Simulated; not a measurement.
Results of r²SCAN (plane waves, PAW) for 1T (CdI2-type) VSe₂ (undistorted form, which takes a superstructure on cooling).

Rigid layers of the crystal as relaxed at this level are moved apart or together:

```json
[
 {"run": "1", "k mesh": "12×12×6", "layer repeat (Å)": "5.8", "energy against free layers (meV/Å²)": "4.08", "gap on the mesh (eV)": "0.000"},
 {"run": "2", "k mesh": "12×12×6", "layer repeat (Å)": "5.95", "energy against free layers (meV/Å²)": "-0.82", "gap on the mesh (eV)": "0.000"},
 {"run": "3", "k mesh": "12×12×6", "layer repeat (Å)": "6.1", "energy against free layers (meV/Å²)": "-3.85", "gap on the mesh (eV)": "0.000"},
 {"run": "4", "k mesh": "12×12×6", "layer repeat (Å)": "6.3", "energy against free layers (meV/Å²)": "-5.82", "gap on the mesh (eV)": "0.000"},
 {"run": "5", "k mesh": "12×12×6", "layer repeat (Å)": "6.6", "energy against free layers (meV/Å²)": "-6.21", "gap on the mesh (eV)": "0.000"},
 {"run": "6", "k mesh": "12×12×6", "layer repeat (Å)": "7.1", "energy against free layers (meV/Å²)": "-4.34", "gap on the mesh (eV)": "0.000"},
 {"run": "7", "k mesh": "12×12×4", "layer repeat (Å)": "8.1", "energy against free layers (meV/Å²)": "-1.14", "gap on the mesh (eV)": "0.000"},
 {"run": "8", "k mesh": "12×12×4", "layer repeat (Å)": "10.1", "energy against free layers (meV/Å²)": "-0.03", "gap on the mesh (eV)": "0.000"}
]
```

The lowest energy of these points lies at a layer repeat of 6.60 Å.

The runs are without spin polarisation, though density functionals tend to make VSe₂ layers ferromagnetic, so the curve is that of the non-magnetic state. Spin–orbit coupling is not included.

Note: the cell comes from a level without a dispersion term, which matters for the spacing of layers, chains or molecules.

The program is an electronic-structure code.
